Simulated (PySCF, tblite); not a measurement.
# C5H8: changes of charge, electronic excitations, EPR parameters, part 2 of 4

tblite 0.8.0 and PySCF 2.14.0. Atoms count from 0. Earlier steps stand in the parts before.

## 11. Harmonic vibrations (C5H8+ (doublet), CC1(C)[CH][CH+]1): PBE0-D3(BJ)/def2-SVP

The job: settings as JSON, then the geometry in Å.

```
{"job": {"xc": "PBE0", "basis": "def2-SVP", "d3": "d3bj", "grid": 2, "kind": "hessian"}, "charge": 1, "multiplicity": 2}
C     -0.240032     1.432719    -0.139209
C     -0.076434    -0.060977    -0.017493
C      1.312817    -0.560938     0.287247
C     -1.143273    -1.064036     0.454443
C     -1.164097    -0.805416    -0.810929
H     -0.085796     1.852538     0.874066
H     -1.235554     1.734575    -0.488832
H      0.532846     1.856036    -0.796464
H      1.352133    -1.638280     0.492757
H      1.927657    -0.355825    -0.610899
H      1.751877    -0.002575     1.126333
H     -1.317454    -1.675444     1.342753
H     -1.630330    -0.712802    -1.794437
```

The program printed:

```text
coarse grid: 10392 points
cycle   1  E = -194.4995825381  dE =  8.120e-01  |g| = 2.126e-01  |ddm| = 2.548e+00
cycle   2  E = -194.4998630892  dE = -2.806e-04  |g| = 2.239e-01  |ddm| = 5.878e-01
cycle   3  E = -194.5264004376  dE = -2.654e-02  |g| = 2.319e-02  |ddm| = 2.485e-01
cycle   4  E = -194.5267032643  dE = -3.028e-04  |g| = 5.882e-03  |ddm| = 3.592e-02
cycle   5  E = -194.5267286444  dE = -2.538e-05  |g| = 2.948e-03  |ddm| = 1.054e-02
cycle   6  E = -194.5267348641  dE = -6.220e-06  |g| = 9.427e-04  |ddm| = 4.874e-03
final grid: 99016 points
cycle   7  E = -194.5571411601  dE = -2.497e-05  |g| = 3.911e-03  |ddm| = 1.970e-02
cycle   8  E = -194.5571425135  dE = -1.353e-06  |g| = 3.672e-03  |ddm| = 7.846e-03
cycle   9  E = -194.5571498167  dE = -7.303e-06  |g| = 2.209e-04  |ddm| = 3.779e-03
cycle  10  E = -194.5571498474  dE = -3.070e-08  |g| = 1.745e-04  |ddm| = 4.319e-04
cycle  11  E = -194.5571498707  dE = -2.328e-08  |g| = 4.760e-05  |ddm| = 2.438e-04
cycle  12  E = -194.5571498756  dE = -4.876e-09  |g| = 4.062e-05  |ddm| = 1.744e-04
cycle  13  E = -194.5571498775  dE = -1.895e-09  |g| = 1.257e-05  |ddm| = 9.096e-05
cycle  14  E = -194.5571498777  dE = -2.318e-10  |g| = 4.684e-06  |ddm| = 4.233e-05
cycle  15  E = -194.5571498777  dE = -2.245e-11  |g| = 1.697e-06  |ddm| = 1.014e-05
converged SCF energy = -194.5571498777

mode    cm-1
  1     144.0
  2     156.2
  3     186.8
  4     321.8
  5     371.4
  6     413.1
  7     418.1
  8     596.8
  9     733.0
 10     751.6
 11     837.0
 12     897.1
 13     931.3
 14     944.4
 15     962.5
 16    1030.3
 17    1130.9
 18    1198.0
 19    1334.8
 20    1364.1
 21    1397.6
 22    1410.8
 23    1449.7
 24    1453.3
 25    1691.9
 26    3021.9
 27    3027.7
 28    3145.7
 29    3146.8
 30    3201.0
 31    3201.3
 32    3250.2
 33    3306.6
ZPE 283.682  H(298)-E 303.896  G(298)-E 207.237 kJ/mol  S 324.19 J/(mol K)
```

Run time: 5.9 min. Hardware: 1 thread of Arm Neoverse V1, shared host; peak memory 1.8 GiB.

Zero-point energy 283.68 kJ/mol (xTB gave 276.69).

## 12. Single point (C₅H₈): wB97X-D3(BJ)/ma-def2-TZVP

Geometry: PBE0-D3(BJ)/def2-SVP, that of another charge or spin state.

The job, as its differences from that of step 11:

```diff
@@ -1,2 +1,2 @@
-{"job": {"xc": "PBE0", "basis": "def2-SVP", "d3": "d3bj", "grid": 2, "kind": "hessian"}, "charge": 1, "multiplicity": 2}
+{"job": {"kind": "sp", "xc": "wB97X", "basis": "ma-def2-TZVP", "d3": "d3bj", "grid": 2}, "charge": 0, "multiplicity": 1}
 C     -0.240032     1.432719    -0.139209
```

The program printed:

```text
coarse grid: 10392 points
cycle   1  E = -195.4010151484  dE =  8.104e-01  |g| = 2.417e-01  |ddm| = 3.149e+00
cycle   2  E = -195.4169935036  dE = -1.598e-02  |g| = 1.095e-01  |ddm| = 5.357e-01
cycle   3  E = -195.4198171923  dE = -2.824e-03  |g| = 3.792e-02  |ddm| = 4.820e-01
cycle   4  E = -195.4202016819  dE = -3.845e-04  |g| = 1.032e-02  |ddm| = 1.114e-01
cycle   5  E = -195.4202276579  dE = -2.598e-05  |g| = 2.776e-03  |ddm| = 3.851e-02
cycle   6  E = -195.4202299898  dE = -2.332e-06  |g| = 3.297e-04  |ddm| = 2.016e-02
final grid: 99016 points
cycle   7  E = -195.4044598939  dE = -4.217e-05  |g| = 2.390e-03  |ddm| = 6.976e-02
cycle   8  E = -195.4044609578  dE = -1.064e-06  |g| = 1.417e-03  |ddm| = 1.174e-02
cycle   9  E = -195.4044614193  dE = -4.615e-07  |g| = 2.699e-04  |ddm| = 2.379e-03
cycle  10  E = -195.4044614408  dE = -2.151e-08  |g| = 1.259e-04  |ddm| = 1.209e-03
cycle  11  E = -195.4044614449  dE = -4.128e-09  |g| = 2.058e-05  |ddm| = 1.826e-04
converged SCF energy = -195.4044614449
```

It took 10 s on 1 thread of Arm Neoverse V1, shared host; peak memory 0.73 GiB.

## 13. Single point (C5H8+ (doublet), CC1(C)[CH][CH+]1): wB97X-D3(BJ)/ma-def2-TZVP

Geometry: PBE0-D3(BJ)/def2-SVP.

The job, as its differences from that of step 12:

```diff
@@ -1,2 +1,2 @@
-{"job": {"kind": "sp", "xc": "wB97X", "basis": "ma-def2-TZVP", "d3": "d3bj", "grid": 2}, "charge": 0, "multiplicity": 1}
+{"job": {"kind": "sp", "xc": "wB97X", "basis": "ma-def2-TZVP", "d3": "d3bj", "grid": 2}, "charge": 1, "multiplicity": 2}
 C     -0.240032     1.432719    -0.139209
```

The program printed:

```text
final grid: 99016 points
cycle   1  E = -195.0838873789  dE = -2.671e-02  |g| = 1.919e-01  |ddm| = 6.656e-01
cycle   2  E = -195.0917693939  dE = -7.882e-03  |g| = 1.467e-01  |ddm| = 2.886e-01
cycle   3  E = -195.1020543024  dE = -1.028e-02  |g| = 1.382e-02  |ddm| = 1.253e-01
cycle   4  E = -195.1021706529  dE = -1.164e-04  |g| = 4.407e-03  |ddm| = 1.775e-02
cycle   5  E = -195.1022041567  dE = -3.350e-05  |g| = 1.609e-03  |ddm| = 1.489e-02
cycle   6  E = -195.1022086413  dE = -4.485e-06  |g| = 7.062e-04  |ddm| = 3.045e-03
cycle   7  E = -195.1022097896  dE = -1.148e-06  |g| = 2.430e-04  |ddm| = 1.963e-03
cycle   8  E = -195.1022099678  dE = -1.782e-07  |g| = 1.045e-04  |ddm| = 9.435e-04
cycle   9  E = -195.1022100178  dE = -5.000e-08  |g| = 5.561e-05  |ddm| = 3.789e-04
cycle  10  E = -195.1022100366  dE = -1.878e-08  |g| = 2.838e-05  |ddm| = 2.736e-04
cycle  11  E = -195.1022100415  dE = -4.929e-09  |g| = 1.803e-05  |ddm| = 1.396e-04
converged SCF energy = -195.1022100415
```

Wall time 21 s (1 thread of Arm Neoverse V1, shared host); peak memory 0.81 GiB.

## 14. Single point (C₅H₈): wB97X-D3(BJ)/ma-def2-TZVP in dimethylsulfoxide

Geometry: PBE0-D3(BJ)/def2-SVP.

The job: settings as JSON, then the geometry in Å.

```
{"job": {"kind": "sp", "xc": "wB97X", "basis": "ma-def2-TZVP", "d3": "d3bj", "grid": 2, "solvent": "dimethylsulfoxide"}, "charge": 0, "multiplicity": 1}
C     -0.236920     1.434819     0.096276
C     -0.090102    -0.071854    -0.015910
C      1.352633    -0.537300     0.062447
C     -1.193212    -0.969550     0.474430
C     -1.088175    -0.862790    -0.816608
H      0.169733     1.802938     1.053489
H     -1.291998     1.738626     0.034266
H      0.314900     1.948027    -0.709537
H      1.423639    -1.631817    -0.016971
H      1.956431    -0.095583    -0.748390
H      1.816830    -0.232351     1.015644
H     -1.696894    -1.389129     1.342446
H     -1.440024    -1.129445    -1.810741
```

The program printed:

```text
final grid: 99016 points
cycle   1  E = -195.4343363293  dE = -1.699e-04  |g| = 7.035e-03  |ddm| = 2.203e-01
cycle   2  E = -195.4343538485  dE = -1.752e-05  |g| = 3.937e-03  |ddm| = 4.654e-02
cycle   3  E = -195.4343582426  dE = -4.394e-06  |g| = 1.009e-03  |ddm| = 8.127e-03
cycle   4  E = -195.4343589065  dE = -6.640e-07  |g| = 3.576e-04  |ddm| = 7.111e-03
cycle   5  E = -195.4343589436  dE = -3.712e-08  |g| = 6.283e-05  |ddm| = 1.690e-03
cycle   6  E = -195.4343589458  dE = -2.185e-09  |g| = 1.360e-05  |ddm| = 1.332e-03
converged SCF energy = -195.4343589458
```

It took 9.2 s on 1 thread of Arm Neoverse V1, shared host; peak memory 0.81 GiB.

## 15. Single point (C₅H₈+ (doublet), CC1(C)[CH][CH+]1): wB97X-D3(BJ)/ma-def2-TZVP in dimethylsulfoxide

Geometry: PBE0-D3(BJ)/def2-SVP.

The job: settings as JSON, then the geometry in Å.

```
{"job": {"kind": "sp", "xc": "wB97X", "basis": "ma-def2-TZVP", "d3": "d3bj", "grid": 2, "solvent": "dimethylsulfoxide"}, "charge": 1, "multiplicity": 2}
C     -0.240032     1.432719    -0.139209
C     -0.076434    -0.060977    -0.017493
C      1.312817    -0.560938     0.287247
C     -1.143273    -1.064036     0.454443
C     -1.164097    -0.805416    -0.810929
H     -0.085796     1.852538     0.874066
H     -1.235554     1.734575    -0.488832
H      0.532846     1.856036    -0.796464
H      1.352133    -1.638280     0.492757
H      1.927657    -0.355825    -0.610899
H      1.751877    -0.002575     1.126333
H     -1.317454    -1.675444     1.342753
H     -1.630330    -0.712802    -1.794437
```

The program printed:

```text
final grid: 99016 points
cycle   1  E = -195.1932477241  dE = -5.956e-04  |g| = 8.345e-03  |ddm| = 2.288e-01
cycle   2  E = -195.1933031377  dE = -5.541e-05  |g| = 5.184e-03  |ddm| = 5.956e-02
cycle   3  E = -195.1933188140  dE = -1.568e-05  |g| = 1.605e-03  |ddm| = 1.035e-02
cycle   4  E = -195.1933230392  dE = -4.225e-06  |g| = 5.898e-04  |ddm| = 1.010e-02
cycle   5  E = -195.1933236473  dE = -6.081e-07  |g| = 2.531e-04  |ddm| = 1.417e-03
cycle   6  E = -195.1933238757  dE = -2.284e-07  |g| = 1.375e-04  |ddm| = 8.566e-04
cycle   7  E = -195.1933239440  dE = -6.825e-08  |g| = 5.473e-05  |ddm| = 5.675e-04
cycle   8  E = -195.1933239552  dE = -1.122e-08  |g| = 3.285e-05  |ddm| = 1.711e-04
cycle   9  E = -195.1933239617  dE = -6.509e-09  |g| = 1.654e-05  |ddm| = 1.720e-04
converged SCF energy = -195.1933239617
```

It took 19 s on 1 thread of Arm Neoverse V1, shared host; peak memory 0.81 GiB.

## 16. Changes of charge: wB97X-D3(BJ)/ma-def2-TZVP

This step combines the energies above: geometries from PBE0-D3(BJ)/def2-SVP, zero-point and thermal terms from PBE0-D3(BJ)/def2-SVP.

The job: settings as JSON, then the geometry in Å.

```
{"job": {"kind": "rx", "dirs": [1], "geom": {"xc": "PBE0", "basis": "def2-SVP", "d3": "d3bj", "grid": 1}, "hess": 1, "level": {"xc": "wB97X", "basis": "ma-def2-TZVP", "d3": "d3bj", "solvents": ["dimethylsulfoxide"]}}, "charge": 0, "multiplicity": 1}
C     -0.236920     1.434819     0.096276
C     -0.090102    -0.071854    -0.015910
C      1.352633    -0.537300     0.062447
C     -1.193212    -0.969550     0.474430
C     -1.088175    -0.862790    -0.816608
H      0.169733     1.802938     1.053489
H     -1.291998     1.738626     0.034266
H      0.314900     1.948027    -0.709537
H      1.423639    -1.631817    -0.016971
H      1.956431    -0.095583    -0.748390
H      1.816830    -0.232351     1.015644
H     -1.696894    -1.389129     1.342446
H     -1.440024    -1.129445    -1.810741
```

Output (the driver's rows laid out field by field):

```text
ionisation and electron attachment, wB97X-D3(BJ)/ma-def2-TZVP // PBE0-D3(BJ)/def2-SVP

row 1
  change                  oxidation
  charge                  1
  multiplicity            2
  vertical_ev             9.4134
  vertical_s2             0.753
  formula                 C5H8
  smiles                  CC1(C)[CH][CH+]1
  kept                    yes
  pieces                  1
  point_group             C2
  adiabatic_electronic_ev 8.9625
  adiabatic_ev            8.8504
  free_energy_ev          8.81
  s2                      0.756
  bonds_moved             1 4 1.504 1.538; 1 3 1.504 1.539; 0 1 1.518 1.508; 1 2 1.518 1.508
  spin_on                 1 C 0.287; 3 C 0.258; 4 C 0.257
  charge_moved            3 C 0.185; 4 C 0.185; 1 C 0.1; 12 H 0.091
  vertical_back_ev        8.2247
  relaxation_parent_ev    0.7378
  relaxation_ion_ev       0.4509
  reorganisation_ev       1.1887
  solution                solvent dimethylsulfoxide, absolute_potential_v 6.4064, solvation_parent_kj -7.31, solvation_ion_kj -239.22
```

Run time: 12 min. Hardware: 1 thread of Arm Neoverse V1, shared host; peak memory 0.81 GiB.

Energy taken up on oxidation, or given off on reduction (eV; adiabatic with zero-point energy):

| change | product | vertical | adiabatic | free energy | reorganisation | ⟨S²⟩ |
| --- | --- | --- | --- | --- | --- | --- |
| oxidation (multiplicity 2) | CC1(C)[CH][CH+]1 | 9.41 | 8.85 | 8.81 | 1.19 | 0.76 |

On oxidation to multiplicity 2 charge changes most on C3 (+0.18 e), C4 (+0.18 e), C1 (+0.10 e); the spin sits on C1 (0.29), C3 (0.26), C4 (0.26); the bond C1–C4 goes from 1.504 to 1.538 Å; the absolute potential is 6.41 V in dimethylsulfoxide.

## 17. Electronic excitations: TDDFT CAM-B3LYP/def2-SVPD

The job, as its differences from that of step 16:

```diff
@@ -1,2 +1,2 @@
-{"job": {"kind": "rx", "dirs": [1], "geom": {"xc": "PBE0", "basis": "def2-SVP", "d3": "d3bj", "grid": 1}, "hess": 1, "level": {"xc": "wB97X", "basis": "ma-def2-TZVP", "d3": "d3bj", "solvents": ["dimethylsulfoxide"]}}, "charge": 0, "multiplicity": 1}
+{"job": {"kind": "uv", "xc": "CAM-B3LYP", "basis": "def2-SVPD", "nstates": 6, "ntriplets": 0}, "charge": 0, "multiplicity": 1}
 C     -0.236920     1.434819     0.096276
```

Level: TDDFT CAM-B3LYP/def2-SVPD, vertical, gas phase, core orbitals frozen in the response.

The program printed:

```text
coarse grid: 10392 points
cycle   1  E = -194.9325808019  dE =  6.609e-01  |g| = 2.865e-01  |ddm| = 5.391e+00
cycle   2  E = -194.9456132966  dE = -1.303e-02  |g| = 2.139e-01  |ddm| = 7.802e-01
cycle   3  E = -194.9575735244  dE = -1.196e-02  |g| = 3.121e-02  |ddm| = 3.575e-01
cycle   4  E = -194.9577780063  dE = -2.045e-04  |g| = 1.782e-02  |ddm| = 9.311e-02
cycle   5  E = -194.9578538743  dE = -7.587e-05  |g| = 1.518e-03  |ddm| = 3.292e-02
cycle   6  E = -194.9578545746  dE = -7.002e-07  |g| = 1.892e-04  |ddm| = 6.295e-03
final grid: 99016 points
cycle   7  E = -195.0004667743  dE = -2.598e-05  |g| = 2.640e-03  |ddm| = 7.005e-02
cycle   8  E = -195.0004673632  dE = -5.889e-07  |g| = 2.294e-03  |ddm| = 1.038e-02
cycle   9  E = -195.0004687408  dE = -1.378e-06  |g| = 2.278e-04  |ddm| = 3.572e-03
cycle  10  E = -195.0004687500  dE = -9.228e-09  |g| = 1.339e-04  |ddm| = 7.831e-04
cycle  11  E = -195.0004687545  dE = -4.480e-09  |g| = 7.980e-06  |ddm| = 2.616e-04
cycle  12  E = -195.0004687545  dE = -1.518e-11  |g| = 6.593e-06  |ddm| = 3.754e-05
converged SCF energy = -195.0004687545

Static polarisability (au): isotropic 58.213, principal 54.476 56.647 63.517

Singlet excitations
state   eV       nm        f      main configurations
  1   5.9964    206.8   0.00195   H-1->L 0.97
  2   6.4523    192.2   0.07014   H->L 0.95
  3   7.2300    171.5   0.07212   H->L+1 0.91
  4   7.3313    169.1   0.00000   H-2->L 0.93
  5   7.6718    161.6   0.02936   H-1->L+1 0.96
  6   7.7833    159.3   0.00034   H->L+2 0.86
```

Run time: 14 s. Hardware: 1 thread of Arm Neoverse V1, shared host; peak memory 0.78 GiB.

Frontier orbitals and where they lie:

| orbital | eV | atoms |
| --- | --- | --- |
| HOMO−3 | -11.22 | C2 25 %, C0 25 %, H8 14 % |
| HOMO−2 | -10.71 | C4 24 %, C3 24 %, C1 16 % |
| HOMO−1 | -9.04 | C1 30 %, C3 18 %, C4 18 % |
| HOMO | -8.55 | C3 30 %, C4 30 %, C1 12 % |
| LUMO | 1.18 | C3 35 %, C4 35 %, H11 8 % |
| LUMO+1 | 1.49 | C0 16 %, C2 16 %, C3 12 % |
| LUMO+2 | 2.21 | H11 18 %, H12 18 %, C3 18 % |

With each of the 6 states as a Gaussian band of 0.4 eV half-width at 1/e, the curve within the window shown has maxima at 191 nm (ε 2,900), 170 nm (ε 3,400) L/(mol cm). Beyond the last state computed it falls off for lack of states. The curve at chosen wavelengths:

nm, ε (L/mol/cm) and a bar:
```
      153        451 ####
      156        939 ########
      159       1564 ##############
      162       2237 ####################
      165       2865 ##########################
      168       3290 ##############################
      171       3343 ##############################
      174       3025 ###########################
      177       2568 #######################
      180       2279 ####################
      183       2313 #####################
      186       2582 #######################
      189       2856 ##########################
      193       2882 ##########################
      196       2575 #######################
      199       2080 ###################
      202       1534 ##############
      205       1044 #########
      208        664 ######
      211        401 ####
      214        233 ##
      217        132 #
      220         73 #
      223         40 
      226         22 
      229         12
```

Further results of this job:

| property | computed |
| --- | --- |
| dipole moment (D) | 0.33 |
| polarisability (Å³) | 8.63 |
| HOMO–LUMO gap (eV) | 9.74 |
| −ε(HOMO) (eV) | 8.55 |

## 18. EPR parameters (C5H8+ (doublet), CC1(C)[CH][CH+]1): UKS B3LYP, pcH-1 on C H

The job: settings as JSON, then the geometry in Å.

```
{"job": {"kind": "epr", "basis": "pcH-1"}, "charge": 1, "multiplicity": 2}
C     -0.240032     1.432719    -0.139209
C     -0.076434    -0.060977    -0.017493
C      1.312817    -0.560938     0.287247
C     -1.143273    -1.064036     0.454443
C     -1.164097    -0.805416    -0.810929
H     -0.085796     1.852538     0.874066
H     -1.235554     1.734575    -0.488832
H      0.532846     1.856036    -0.796464
H      1.352133    -1.638280     0.492757
H      1.927657    -0.355825    -0.610899
H      1.751877    -0.002575     1.126333
H     -1.317454    -1.675444     1.342753
H     -1.630330    -0.712802    -1.794437
```

Method: UKS B3LYP, pcH-1 on C H, non-relativistic, mean-field spin-orbit, GIAO.

The program printed:

```text
UKS, coarse grid
  cycle   1  E = -194.91644621  |g| = 2.43e-01
  cycle   2  E = -194.90909684  |g| = 2.74e-01
  cycle   3  E = -194.94633527  |g| = 3.03e-02
  cycle   4  E = -194.94671787  |g| = 1.30e-02
  cycle   5  E = -194.94679829  |g| = 4.81e-03
  cycle   6  E = -194.94680988  |g| = 1.75e-03
  cycle   7  E = -194.94681230  |g| = 5.89e-04
UKS, final grid
  cycle   1  E = -194.94682156  |g| = 6.88e-04
  cycle   2  E = -194.94682130  |g| = 1.05e-03
  cycle   3  E = -194.94682183  |g| = 7.98e-05
  cycle   4  E = -194.94682184  |g| = 5.02e-05
  cycle   5  E = -194.94682184  |g| = 2.43e-05
E = -194.94682184 Eh   <S^2> = 0.7545 (exact 0.7500)
g shifts (ppm)      1          2          3
  rmc          -160       -160       -160
  gc             44         10         -7
  oz_so          11        968       1661
  total        -105        818       1494
hyperfine (MHz)  atom isotope    a_iso     a_fc   dipolar eigenvalues
    0   13C      22.76      22.76     -8.65     -8.08     16.73
    1   13C       0.44       0.44    -34.66    -32.67     67.33
    2   13C      22.79      22.79     -8.66     -8.09     16.75
    3   13C      15.85      15.85    -36.15    -25.51     61.66
    4   13C      15.77      15.77    -36.13    -25.47     61.59
    5    1H     123.36     123.36     -6.09     -0.49      6.58
    6    1H      -2.85      -2.85     -6.13     -2.58      8.71
    7    1H       6.28       6.28     -5.27     -3.75      9.02
    8    1H      -2.87      -2.87     -6.14     -2.57      8.71
    9    1H     123.42     123.42     -6.09     -0.49      6.58
   10    1H       6.32       6.32     -5.27     -3.76      9.03
   11    1H      37.62      37.62    -14.00     -4.09     18.09
   12    1H      37.70      37.70    -13.98     -4.09     18.07
```

Wall time 25 s (1 thread of Arm Neoverse V1, shared host); peak memory 0.62 GiB.

Principal g values 2.00221, 2.00314, 2.00381; g(iso) = 2.00305, against 2.00232 for a free electron.

Mean a(iso) over the nuclei that a row names, and the largest dipolar term of the row (other rows stand at the frozen geometry):

| nuclei | isotope | a(iso) (MHz) | a(iso) (G, at g = 2.0023) | largest dipolar term (MHz) |
| --- | --- | --- | --- | --- |
| H5, H6, H7, H8, H9, H10 | 1H | 42.3 | 15.1 | 9.0 |
| H11, H12 | 1H | 37.7 | 13.4 | 18.1 |
| C0, C2 | 13C | 22.8 | 8.1 | 16.7 |
| C3, C4 | 13C | 15.8 | 5.6 | 61.7 |
| C1 | 13C | 0.4 | 0.2 | 67.3 |

Mulliken spin populations:

C0 0.05; C1 0.27; C2 0.05; C3 0.26; C4 0.26; H5 0.05; H6 0.00; H7 0.00; H8 0.00; H9 0.05; H10 0.00; H11 0.01; H12 0.01

In first order the couplings over 0.8 MHz of 1H give 21 distinct lines over 117.4 G, if the averaged nuclei exchange fast.

## 19. Spectra of the species

The job: settings as JSON, then the geometry in Å.

```
{"job": {"kind": "rx", "dirs": [1], "geom": {"xc": "PBE0", "basis": "def2-SVP", "d3": "d3bj", "grid": 1}, "hess": 1, "level": {"xc": "wB97X", "basis": "ma-def2-TZVP", "d3": "d3bj", "solvents": ["dimethylsulfoxide"]}, "spectra": true}, "charge": 0, "multiplicity": 1}
C     -0.236920     1.434819     0.096276
C     -0.090102    -0.071854    -0.015910
C      1.352633    -0.537300     0.062447
C     -1.193212    -0.969550     0.474430
C     -1.088175    -0.862790    -0.816608
H      0.169733     1.802938     1.053489
H     -1.291998     1.738626     0.034266
H      0.314900     1.948027    -0.709537
H      1.423639    -1.631817    -0.016971
H      1.956431    -0.095583    -0.748390
H      1.816830    -0.232351     1.015644
H     -1.696894    -1.389129     1.342446
H     -1.440024    -1.129445    -1.810741
```

The program printed:

```text
uv CC1(C)C=C1 +0: TDDFT CAM-B3LYP/def2-SVPD, vertical, gas phase, core orbitals frozen in the response
epr CC1(C)[CH][CH+]1 +1: UKS B3LYP, pcH-1 on C H, non-relativistic, mean-field spin-orbit, GIAO
```

Run time: 39 s. Hardware: 1 thread of Arm Neoverse V1, shared host; peak memory 0.62 GiB.

This step only lists the spectra that were run on the species above.

## 20. Single point (C₅H₈): wB97X-D3(BJ)/6-311+G**

Geometry: PBE0-D3(BJ)/def2-SVP.

The job, as its differences from that of step 19:

```diff
@@ -1,2 +1,2 @@
-{"job": {"kind": "rx", "dirs": [1], "geom": {"xc": "PBE0", "basis": "def2-SVP", "d3": "d3bj", "grid": 1}, "hess": 1, "level": {"xc": "wB97X", "basis": "ma-def2-TZVP", "d3": "d3bj", "solvents": ["dimethylsulfoxide"]}, "spectra": true}, "charge": 0, "multiplicity": 1}
+{"job": {"kind": "sp", "xc": "wB97X", "basis": "6-311+G**", "d3": "d3bj", "grid": 2, "scf": {"damp": 0.5}}, "charge": 0, "multiplicity": 1}
 C     -0.236920     1.434819     0.096276
```

The program printed:

```text
damping 0.50 in the first 6 cycles
final grid: 99016 points
cycle   1  E = -195.3935505482  dE =  8.219e-01  |g| = 2.353e-01  |ddm| = 3.044e+00
cycle   2  E = -195.4072398671  dE = -1.369e-02  |g| = 1.100e-01  |ddm| = 2.737e-01
cycle   3  E = -195.4103602498  dE = -3.120e-03  |g| = 6.269e-02  |ddm| = 1.731e-01
cycle   4  E = -195.4114292221  dE = -1.069e-03  |g| = 3.670e-02  |ddm| = 1.146e-01
cycle   5  E = -195.4118133032  dE = -3.841e-04  |g| = 2.175e-02  |ddm| = 7.388e-02
cycle   6  E = -195.4120266458  dE = -2.133e-04  |g| = 4.576e-03  |ddm| = 9.450e-02
cycle   7  E = -195.4120386317  dE = -1.199e-05  |g| = 1.145e-03  |ddm| = 2.542e-02
cycle   8  E = -195.4120396265  dE = -9.949e-07  |g| = 1.363e-04  |ddm| = 1.043e-02
cycle   9  E = -195.4120396407  dE = -1.420e-08  |g| = 5.914e-05  |ddm| = 1.910e-03
cycle  10  E = -195.4120396422  dE = -1.404e-09  |g| = 1.217e-05  |ddm| = 4.611e-04
converged SCF energy = -195.4120396422
```

Run time: 7.6 s. Hardware: 1 thread of Arm Neoverse V1, shared host; peak memory 0.75 GiB.

[end of part 2 of 4]
